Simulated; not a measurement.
System: zinc-blende AlP. Method: r²SCAN (PAW).

Numerical settings: plane-wave cutoff 560 eV, 10×10×10 k mesh, Fermi–Dirac smearing 0.01 eV, scalar-relativistic PAW data made under PBE.

Pressure at four volumes; x = ln(V/20.553 Å³). One pressure is withheld.

```json
[
 {"V (Å³/atom)": "19.320", "x": "-0.0619", "P (GPa)": "6.35"},
 {"V (Å³/atom)": "20.553", "x": "0.0000", "P (GPa)": "0.01"},
 {"V (Å³/atom)": "21.376", "x": "0.0393", "P (GPa)": "-3.27"},
 {"V (Å³/atom)": "21.787", "x": "0.0583", "P (GPa)": "?"}
]
```

Task: Pass a parabola P(x) through the three rows shown, estimate the bulk modulus and its pressure derivative near zero pressure, and predict the withheld pressure.

Result: Slopes between the rows: (0.01 − (6.35))/(0.0000 − (-0.0619)) = -102.42 and (-3.27 − (0.01))/(0.0393 − (0.0000)) = -83.46 GPa. Their difference over the span 0.1012 is c = 18.96/0.1012 = 187.4 GPa, so P(x) = 6.35 + (-102.42)(x − (-0.0619)) + 187.4 (x − (-0.0619))(x − (0.0000)). At the middle row B = −dP/dx = −[-102.42 + 187.4 × 0.0619] = 90.8 GPa, and B′ = dB/dP = 2c/B = 4.1. At x = 0.0583 the parabola gives -4.65 GPa; the run gives -4.68 GPa. The Birch–Murnaghan fit to the energies at all volumes has B0 = 90.5 GPa and B′ = 4.1.
